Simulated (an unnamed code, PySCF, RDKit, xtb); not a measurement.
# CH4BCl: a search for the lowest isomer, part 2 of 2

Task: start from the formula CH4BCl, draw up candidate structures, narrow them down in stages, and characterise the one that lies lowest at 298.15 K.

xtb, the unnamed code and PySCF; isolated molecules.

## Step 12: Density, orbitals and dipole (PBE0/def2-TZVPD)

File input.yaml:

```yaml
crystal:
  periodic: [false, false, false]
  atoms:
    - {symbol: C, position_ang: [-0.426872, 0.168637, -0.923739]}
    - {symbol: B, position_ang: [-0.927362, -0.093746, 0.523381]}
    - {symbol: Cl, position_ang: [0.184321, -0.412345, 1.843015]}
    - {symbol: H, position_ang: [-2.099652, -0.092437, 0.812981]}
    - {symbol: H, position_ang: [0.663556, 0.141387, -1.049802]}
    - {symbol: H, position_ang: [-0.809299, 1.147570, -1.263780]}
    - {symbol: H, position_ang: [-0.890852, -0.569415, -1.602226]}
basis:
  gaussian:
    orbitals: def2-TZVPD
hamiltonian:
  xc: {name: PBE0}
output:
  forces: true
  orbitals: {seedname: orbitals}
```

Run with:

```sh
dft run input.yaml --threads 1 --pin off --max-ram 2610MiB --events-out events.jsonl --progress --plain --runs-dir runs
```

What it wrote (excerpt; [...] marks lines left out):

```text
Warning: RAYON_NUM_THREADS=1 ignored (pool sized by the plan → 1); use --threads N
Functional definition: PBE0
  name "PBE0"
[...]
851 factors; their error is unknown
[...]
mean field -14296.77393680 eV, -525.3967514759 hartree, gradient 1.6e-5 eV, S^2 0.000000; 0 other end points of the search recorded, 0 dependent functions left out
[...]
reference -14296.77397888 eV, -525.3967530224 hartree; 16, 16 occupied and 140, 140 virtual orbitals, 851 factors
Total energy: -14296.77397888 eV, -525.3967530224 hartree
Atom 0 at    -0.426872     0.168637    -0.923739 Å, force     0.016944     0.015491    -0.084082 eV/Å
Atom 1 at    -0.927362    -0.093746     0.523381 Å, force    -0.186700     0.010339    -0.004395 eV/Å
Atom 2 at     0.184321    -0.412345     1.843015 Å, force    -0.065536     0.017291    -0.070140 eV/Å
Atom 3 at    -2.099652    -0.092437     0.812981 Å, force     0.300205    -0.003348    -0.059277 eV/Å
Atom 4 at     0.663556     0.141387    -1.049802 Å, force    -0.275124     0.009133     0.020646 eV/Å
Atom 5 at    -0.809299     1.147570    -1.263780 Å, force     0.095909    -0.219891     0.060199 eV/Å
Atom 6 at    -0.890852    -0.569415    -1.602226 Å, force     0.114301     0.170985     0.137049 eV/Å
Dipole moment:    -0.077039     0.058129    -0.273575 e Å
```

It took 4.5 s on 1 thread of Intel Xeon Platinum 8259CL at 2.50GHz (Skylake/Cascade Lake), shared host.

## Step 13: Frequencies after a tight-binding relaxation (GFN2-xTB)

File start.xyz:

```xyz
7
c487
C     -0.426872     0.168637    -0.923739
B     -0.927362    -0.093746     0.523381
Cl     0.184321    -0.412345     1.843015
H     -2.099652    -0.092437     0.812981
H      0.663556     0.141387    -1.049802
H     -0.809299     1.147570    -1.263780
H     -0.890852    -0.569415    -1.602226
```

Run with:

```sh
xtb start.xyz --gfn 2 --ohess tight
```

What it wrote (excerpt; [...] marks lines left out):

```text
* xtb version 6.7.1
[...]
          :  # basis functions                  22          :
[...]
          :  # electrons                        18          :
[...]
          :  Hamiltonian                  GFN2-xTB          :
[...]
          :  net charge                          0          :
          :  unpaired electrons                  0          :
[...]
   *** convergence criteria satisfied after 14 iterations ***
[...]
   *** GEOMETRY OPTIMIZATION CONVERGED AFTER 8 ITERATIONS ***
[...]
   *** convergence criteria satisfied after 3 iterations ***
[...]
         ::                     SUMMARY                     ::
         :::::::::::::::::::::::::::::::::::::::::::::::::::::
         :: total energy              -9.988985954676 Eh    ::
         :: gradient norm              0.000100290310 Eh/a0 ::
         :: HOMO-LUMO gap              4.140606226245 eV    ::
         ::.................................................::
         :: SCC energy               -10.072444473701 Eh    ::
         :: -> isotropic ES            0.028214807604 Eh    ::
         :: -> anisotropic ES          0.001823041728 Eh    ::
         :: -> anisotropic XC          0.000995698501 Eh    ::
         :: -> dispersion             -0.002638721677 Eh    ::
         :: repulsion energy           0.083458519025 Eh    ::
         :: add. restraining           0.000000000000 Eh    ::
         :: total charge              -0.000000000000 e     ::
         :::::::::::::::::::::::::::::::::::::::::::::::::::::
[...]
         9        2.0000           -0.4062126             -11.0536 (HOMO)
        10                         -0.2540486              -6.9130 (LUMO)
[...]
     #   Z          covCN         q      C6AA      α(0)
     1   6 C        3.681    -0.199    24.661     7.112
     2   5 B        2.661     0.323    16.884     6.917
     3  17 Cl       0.831    -0.212   105.778    15.734
     4   1 H        0.937    -0.078     4.857     3.446
     5   1 H        0.925     0.050     2.317     2.380
     6   1 H        0.925     0.058     2.220     2.330
     7   1 H        0.925     0.058     2.219     2.329
[...]
          | TOTAL ENERGY               -9.988985954686 Eh   |
          | TOTAL ENTHALPY             -9.934470710806 Eh   |
          | TOTAL FREE ENERGY          -9.966879092786 Eh   |
          | GRADIENT NORM               0.000100272708 Eh/α |
[...]
```

## Step 14: Electronic excitations (TD-CAM-B3LYP/def2-SVPD)

An in-house driver calls PySCF's response routines at TD-CAM-B3LYP/def2-SVPD; it has no typed input.

What it wrote:

```text
coarse grid: 6280 points
cycle   1  E = -525.3021491544  dE =  9.934e-02  |g| = 2.740e-01  |ddm| = 2.809e+00
cycle   2  E = -525.3132155687  dE = -1.107e-02  |g| = 2.170e-01  |ddm| = 5.901e-01
cycle   3  E = -525.3252993266  dE = -1.208e-02  |g| = 1.560e-02  |ddm| = 2.861e-01
cycle   4  E = -525.3254010334  dE = -1.017e-04  |g| = 5.911e-03  |ddm| = 3.990e-02
cycle   5  E = -525.3254116751  dE = -1.064e-05  |g| = 1.847e-03  |ddm| = 1.092e-02
cycle   6  E = -525.3254127777  dE = -1.103e-06  |g| = 4.790e-04  |ddm| = 2.665e-03
final grid: 55656 points
cycle   7  E = -525.3844908448  dE = -1.179e-05  |g| = 2.768e-03  |ddm| = 2.917e-02
cycle   8  E = -525.3844912539  dE = -4.092e-07  |g| = 2.474e-03  |ddm| = 6.553e-03
cycle   9  E = -525.3844928004  dE = -1.547e-06  |g| = 1.014e-04  |ddm| = 2.709e-03
cycle  10  E = -525.3844928033  dE = -2.851e-09  |g| = 5.961e-05  |ddm| = 2.636e-04
cycle  11  E = -525.3844928044  dE = -1.122e-09  |g| = 8.252e-06  |ddm| = 8.444e-05
cycle  12  E = -525.3844928044  dE = -2.751e-11  |g| = 2.958e-06  |ddm| = 1.594e-05
converged SCF energy = -525.3844928044

Static polarisability (au): isotropic 42.055, principal 34.544 40.047 51.573

Singlet excitations
state   eV       nm        f      main configurations
  1   5.5231    224.5   0.00029   H->L 0.98
  2   7.4202    167.1   0.00633   H-2->L 0.96
  3   7.6228    162.6   0.14703   H-1->L 0.95
  4   7.8223    158.5   0.00070   H-3->L 0.97
  5   8.0049    154.9   0.04066   H->L+1 0.90
  6   8.8329    140.4   0.05085   H->L+2 0.47, H->L+3 0.37
  7   9.1551    135.4   0.07171   H->L+3 0.54, H->L+2 0.39
  8   9.2450    134.1   0.05242   H-1->L+1 0.85

Triplet excitations (Tamm-Dancoff, eV): 5.1434 6.4405 6.8357
```

The roots found:

```csv
excited state,energy (eV),strength
1,5.523,0.0003
2,7.420,0.0063
3,7.623,0.1470
4,7.822,0.0007
5,8.005,0.0407
6,8.833,0.0508
7,9.155,0.0717
8,9.245,0.0524
```

## Step 15: NMR shieldings (GIAO PBE0/pcSseg-1)

An in-house driver calls PySCF's response routines at GIAO PBE0/pcSseg-1; it has no typed input.

What it wrote:

```text
coarse grid: 6280 points
cycle   1  E = -525.2927666581  dE =  7.112e-02  |g| = 2.994e-01  |ddm| = 2.097e+00
cycle   2  E = -525.2934967229  dE = -7.301e-04  |g| = 3.056e-01  |ddm| = 5.052e-01
cycle   3  E = -525.3168510577  dE = -2.335e-02  |g| = 1.477e-02  |ddm| = 2.478e-01
cycle   4  E = -525.3169037305  dE = -5.267e-05  |g| = 7.044e-03  |ddm| = 2.491e-02
cycle   5  E = -525.3169169054  dE = -1.317e-05  |g| = 1.059e-03  |ddm| = 8.337e-03
cycle   6  E = -525.3169171205  dE = -2.151e-07  |g| = 1.642e-04  |ddm| = 1.043e-03
final grid: 55656 points
cycle   7  E = -525.3315096397  dE = -1.645e-05  |g| = 5.172e-03  |ddm| = 1.215e-02
cycle   8  E = -525.3315084556  dE =  1.184e-06  |g| = 5.388e-03  |ddm| = 7.850e-03
cycle   9  E = -525.3315158519  dE = -7.396e-06  |g| = 5.477e-04  |ddm| = 4.161e-03
cycle  10  E = -525.3315159057  dE = -5.385e-08  |g| = 1.161e-04  |ddm| = 6.460e-04
cycle  11  E = -525.3315159091  dE = -3.387e-09  |g| = 2.505e-05  |ddm| = 1.481e-04
cycle  12  E = -525.3315159093  dE = -1.722e-10  |g| = 7.159e-06  |ddm| = 2.622e-05
converged SCF energy = -525.3315159093

GIAO shielding tensors (ppm)
atom      isotropic    diamagn.    paramagn.     s11        s22        s33       span
  0 C      166.526     252.830     -86.304    140.591    173.610    185.377     44.786
  1 B       23.823     190.021    -166.198    -46.001     12.313    105.158    151.160
  2 Cl     627.933    1148.349    -520.415    278.360    606.158    999.282    720.922
  3 H       24.379      27.563      -3.184     23.002     23.966     26.171      3.169
  4 H       30.096      30.901      -0.806     26.454     29.714     34.118      7.664
  5 H       30.022      29.060       0.962     26.826     27.783     35.456      8.631
  6 H       30.029      28.983       1.046     26.830     27.791     35.465      8.635
```

Isotropic shieldings, averaged over atoms that the bond graph makes equivalent (absolute, not shifts):

| atoms | shielding (ppm) |
| --- | --- |
| C1 | 166.5 |
| B2 | 23.8 |
| Cl3 | 627.9 |
| H4 | 24.38 |
| H5, H6, H7 | 30.05 |

## Step 16: The cation at the same geometry (PBE0/def2-TZVPD)

File input.yaml:

```yaml
crystal:
  periodic: [false, false, false]
  atoms:
    - symbol: C
      position_ang: [-0.426872, 0.168637, -0.923739]
    - symbol: B
      position_ang: [-0.927362, -0.093746, 0.523381]
    - symbol: Cl
      position_ang: [0.184321, -0.412345, 1.843015]
    - symbol: H
      position_ang: [-2.099652, -0.092437, 0.812981]
    - symbol: H
      position_ang: [0.663556, 0.141387, -1.049802]
    - symbol: H
      position_ang: [-0.809299, 1.147570, -1.263780]
    - symbol: H
      position_ang: [-0.890852, -0.569415, -1.602226]
basis:
  gaussian: {orbitals: def2-TZVPD}
total_charge: 1
magnetization: {spin_polarized: true, initial_magnetization: 1}
hamiltonian: {xc: pbe0}
```

Run with:

```sh
dft run input.yaml --threads 1 --pin off --max-ram 2610MiB --events-out events.jsonl --progress --plain --runs-dir runs
```

What it wrote:

```text
Warning: RAYON_NUM_THREADS=1 ignored (pool sized by the plan → 1); use --threads N
Functional definition: PBE0
  name "PBE0"
  parameter a = 0.25
  parameter kappa = 0.804
  parameter beta = 0.06672455060314922
  exchange = (1 - a)*pbe_x(kappa = kappa, mu = beta*pi^2/3) + a*exact_x
  correlation = pbe_c(beta = beta)
851 factors; their error is unknown
mean field evaluation 1: about -14275.7277 eV, gradient 4.6e1 eV
mean field evaluation 2: about -14262.4416 eV, gradient 6.1e1 eV
mean field evaluation 4: about -14285.7378 eV, gradient 5.9e0 eV
mean field evaluation 8: about -14285.9159 eV, gradient 2.2e-1 eV
mean field evaluation 16: about -14285.9330 eV, gradient 2.2e-3 eV
mean field -14285.93303403 eV, -524.9983556473 hartree, gradient 3.6e-5 eV, S^2 0.755273; 2 other end points of the search recorded, 0 dependent functions left out
reference -14285.93306554 eV, -524.9983568052 hartree; 16, 15 occupied and 140, 141 virtual orbitals, 851 factors
Total energy: -14285.93306554 eV, -524.9983568052 hartree
```

Wall time 7.2 s (1 thread of Intel Xeon Platinum 8259CL at 2.50GHz (Skylake/Cascade Lake), shared host).

Difference from the parent: 10.84 eV.

## Step 17: The anion at the same geometry (PBE0/def2-TZVPD)

File input.yaml:

```yaml
basis:
  gaussian: {orbitals: def2-TZVPD}
crystal:
  periodic: [false, false, false]
  atoms:
    - {symbol: C, position_ang: [-0.426872, 0.168637, -0.923739]}
    - {symbol: B, position_ang: [-0.927362, -0.093746, 0.523381]}
    - {symbol: Cl, position_ang: [0.184321, -0.412345, 1.843015]}
    - {symbol: H, position_ang: [-2.099652, -0.092437, 0.812981]}
    - {symbol: H, position_ang: [0.663556, 0.141387, -1.049802]}
    - {symbol: H, position_ang: [-0.809299, 1.147570, -1.263780]}
    - {symbol: H, position_ang: [-0.890852, -0.569415, -1.602226]}
hamiltonian: {xc: pbe0}
total_charge: -1
scf: {lower_state_search: "off"}
magnetization: {spin_polarized: true, initial_magnetization: 1}
```

Run with:

```sh
dft run input.yaml --threads 1 --pin off --max-ram 2610MiB --events-out events.jsonl --progress --plain --runs-dir runs
```

What it wrote (excerpt; [...] marks lines left out):

```text
Warning: RAYON_NUM_THREADS=1 ignored (pool sized by the plan → 1); use --threads N
Functional definition: PBE0
  name "PBE0"
[...]
851 factors; their error is unknown
[...]
mean field -14296.13524501 eV, -525.3732799857 hartree, gradient 6.0e-6 eV, S^2 0.754975; 0 other end points of the search recorded, 0 dependent functions left out
reference -14296.13528621 eV, -525.3732814997 hartree; 17, 16 occupied and 139, 140 virtual orbitals, 851 factors
Total energy: -14296.13528621 eV, -525.3732814997 hartree
Checks for a lower state left out: stability, starts, cluster_reference, orbital_swaps, neighbouring_geometries, increment
```

Run time: 5.7 s. Hardware: 1 thread of Intel Xeon Platinum 8259CL at 2.50GHz (Skylake/Cascade Lake), shared host.

Parent less the species with the added electron: -0.64 eV. The extra electron isn't bound at this geometry, so the number measures the basis, not the molecule.

## Step 18: The triplet at the same geometry (PBE0/def2-TZVPD)

Edit input.yaml of step 17 so:

```diff
@@ -1,3 +1,4 @@
 basis:
-  gaussian: {orbitals: def2-TZVPD}
+  gaussian:
+    orbitals: def2-TZVPD
 crystal:
@@ -12,5 +13,6 @@
     - {symbol: H, position_ang: [-0.890852, -0.569415, -1.602226]}
-hamiltonian: {xc: pbe0}
-total_charge: -1
-scf: {lower_state_search: "off"}
-magnetization: {spin_polarized: true, initial_magnetization: 1}
+hamiltonian:
+  xc: {name: PBE0}
+magnetization:
+  spin_polarized: true
+  initial_magnetization: 2
```

Run with:

```sh
dft run input.yaml --threads 1 --pin off --max-ram 2610MiB --events-out events.jsonl --progress --plain --runs-dir runs
```

What it wrote:

```text
Warning: RAYON_NUM_THREADS=1 ignored (pool sized by the plan → 1); use --threads N
Functional definition: PBE0
  name "PBE0"
  parameter a = 0.25
  parameter kappa = 0.804
  parameter beta = 0.06672455060314922
  exchange = (1 - a)*pbe_x(kappa = kappa, mu = beta*pi^2/3) + a*exact_x
  correlation = pbe_c(beta = beta)
851 factors; their error is unknown
mean field evaluation 1: about -14282.4428 eV, gradient 4.1e1 eV
mean field evaluation 2: about -14255.9223 eV, gradient 7.0e1 eV
mean field evaluation 4: about -14291.6256 eV, gradient 5.3e0 eV
mean field evaluation 8: about -14291.7749 eV, gradient 1.7e-1 eV
mean field evaluation 16: about -14291.7964 eV, gradient 2.9e-3 eV
mean field -14291.79635576 eV, -525.2138287465 hartree, gradient 2.8e-5 eV, S^2 2.006205; 2 other end points of the search recorded, 0 dependent functions left out
reference -14291.79639758 eV, -525.2138302834 hartree; 17, 15 occupied and 139, 141 virtual orbitals, 851 factors
Total energy: -14291.79639758 eV, -525.2138302834 hartree
```

Wall time 8.4 s (1 thread of Intel Xeon Platinum 8259CL at 2.50GHz (Skylake/Cascade Lake), shared host).

It lies 4.98 eV above the singlet.

## Step 19: Stability of the closed-shell solution (PBE0/def2-SVP)

File input.py:

```python
from pyscf import gto, dft

mol = gto.Mole()
mol.atom = '''
C   -0.426872   0.168637  -0.923739
B   -0.927362  -0.093746   0.523381
Cl   0.184321  -0.412345   1.843015
H   -2.099652  -0.092437   0.812981
H    0.663556   0.141387  -1.049802
H   -0.809299   1.147570  -1.263780
H   -0.890852  -0.569415  -1.602226
'''
mol.spin = 0
mol.verbose = 3
mol.max_memory = 1860
mol.basis = 'def2-svp'
mol.build()

mf = dft.RKS(mol, xc='pbe0')
mf = mf.density_fit(auxbasis='def2-universal-jkfit')
mf.grids.level = 3
mf.max_cycle = 100
mf.kernel()
if not mf.converged:
    mf = mf.newton().run(mf.mo_coeff, mf.mo_occ)

e_tot = mf.e_tot
print('E = %.10f Eh' % e_tot)
mo_i, mo_e, stable_i, stable_e = mf.stability(internal=True, external=True, return_status=True)
print('stable: internal', stable_i, 'external', stable_e)
```

Run with:

```sh
OMP_NUM_THREADS=1 python input.py
```

What it wrote:

```text
converged SCF energy = -525.169430199766
E = -525.1694301998 Eh
<class 'pyscf.df.df_jk.DFRKS'> wavefunction is stable in the internal stability analysis
<class 'pyscf.df.df_jk.DFRKS'> wavefunction is stable in the real -> complex stability analysis
<class 'pyscf.df.df_jk.DFRKS'> wavefunction is stable in the RHF/RKS -> UHF/UKS stability analysis
stable: internal True external True
```

## Step 20: Summary of results

What follows sums up all 2 parts.

```
                                                       quantity                                                                    value
                                         lowest structure found                                                        CBCl, singlet, Cs
                                                  next finalist                   [BH2]1[CH2][Cl]1 ‡, singlet, 40.8 kcal/mol higher in G
                      share at equilibrium, among the finalists                                                                  100.0 %
                                                         funnel  17 starts, 15 minima at GFN2-xTB, 7 screening runs, 3 relaxed, 2 ranked
harmonic wavenumbers, lowest and highest (PBE0-D3(BJ)/def2-SVP)                                                         58 and 3181 cm⁻¹
                            rotational constants, same geometry                                                1.413, 0.169, 0.1553 cm⁻¹
                                dipole moment (PBE0/def2-TZVPD)                                                                   1.39 D
                                  HOMO energy (PBE0/def2-TZVPD)                                                                 -8.46 eV
                                  LUMO energy (PBE0/def2-TZVPD)                                                                 -1.25 eV
                                HOMO–LUMO gap (PBE0/def2-TZVPD)                                                                  7.20 eV
                     lowest excitation (TD-CAM-B3LYP/def2-SVPD)                                                      5.52 eV (f = 0.000)
                   strongest of the states computed, same level                                                      7.62 eV (f = 0.147)
            lowest triplet excitation, same level, Tamm-Dancoff                                                                  5.14 eV
                                     vertical ionisation energy                                                                 10.84 eV
                                     vertical electron affinity                       -0.64 eV (unbound: the value depends on the basis)
                                  vertical triplet less singlet                                                                 +4.98 eV
```

What this shows: The search ends on `CBCl`. Among the finalists first place is clear (40.8 kcal/mol); structures outside the list aren't covered. GFN2-xTB, HF/STO-3G, r2SCAN-D4/def2-SVP, PBE0-D3(BJ)/def2-SVP, HF/def2-TZVPP and MP2/def2-TZVPP already put its bonding pattern lowest among the structures in one piece. Lowest found is not proven lowest: the search is finite, and each finalist counts with one conformer. Patterns outside the rules of the enumeration were met only by chance. The lowest isomer need not be the one that is made and kept in a bottle, which depends on barriers.

‡ marks the bonded skeleton alone, with all bonds drawn single: no Lewis structure was assigned that passes a check against the bond lengths.
